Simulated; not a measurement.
Input for the program: R-PBE/def2-TZVPPD on C2H2 (SMILES C#C) with ghost functions, monomers drawn apart or pushed together. Files ending in .json are basis or fitting sets from the Basis Set Exchange.

Input:
```yaml
crystal:
  periodic: [false, false, false]
  atoms:
    - {symbol: C, position_ang: [-0.25987322, -0.20793215, 0.02192014]}
    - {symbol: C, position_ang: [0.69974007, 0.47245977, 0.24396862]}
    - {symbol: H, position_ang: [-1.11269020, -0.81227729, -0.17069917]}
    - {symbol: H, position_ang: [1.55059424, 1.07552747, 0.44889825]}
basis:
  gaussian:
    orbitals: def2-TZVPPD.json
    ghost_atoms:
      - {symbol: O, position_ang: [-1.16867970, -0.80627034, 2.78501143]}
      - {symbol: C, position_ang: [-0.23885881, -0.14420638, 2.98890021]}
      - {symbol: O, position_ang: [0.68814167, 0.51614616, 3.21060383]}
hamiltonian:
  xc: {name: PBE}
scf: {lower_state_search: off}
```

Q: Give the final energy of this run.

A: -77.2523 hartree.
